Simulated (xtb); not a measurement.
Species: C$_{3}$H$_{3}$N, SMILES `C[C]C#N` (charge 0, multiplicity 3).

Problem. Give a relaxed geometry from GFN2-xTB (xtb).

Solution. Several could match; the one computed here: the end point of this relaxation (other conformers can exist; outside a Z-matrix the atoms follow the SMILES, hydrogens last).
Bond lengths (Å): C1–C2 1.426, C1–H5 1.095, C1–H6 1.094, C1–H7 1.095, C2–C3 1.275, C3–N4 1.197. Angles (°): C2–C1–H5 110.6, C2–C1–H6 110.5, C2–C1–H7 110.6, H5–C1–H6 108.3, H5–C1–H7 108.4, H6–C1–H7 108.3, C1–C2–C3 179.8, C2–C3–N4 179.9.
